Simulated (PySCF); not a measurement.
**Scandium monohydride (ScH): electronic excitations at several levels of theory**

The runs use PySCF 2.14.0, with density-fitted response routines of our own; the level of theory stands in each step. All values are computed, except where a source is named. Atoms count from 0, in the outputs and in this text.

**1. The starting structure**

2 atoms, charge 0, multiplicity 1; geometry from: GFN2-xTB. The atoms were then displaced at random by about 0.03 Å, so the start is not that level's minimum.

Bonds of the start (Å): Sc0–H1 2.36.

**2. Geometry optimisation at PBE0-D3(BJ)/def2-SVP**

What the job is given:

```
{"job": {"xc": "PBE0", "basis": "def2-SVP", "d3": "d3bj", "grid": 1, "shake": 0.03, "kind": "geom"}, "charge": 0, "multiplicity": 1}
Sc     1.205040    -0.084580     0.009410
H     -1.155330    -0.003130    -0.031640
```

Command:

```
$ OMP_NUM_THREADS=1 python probes_run.py task.json out
```

The driver reads the jobs from task.json and runs them one after another.

Q: Estimate the wall time and peak memory of this first job on 1 thread of Arm Neoverse V1, shared host.

About 2.4 s, with a peak of 0.23 GiB.
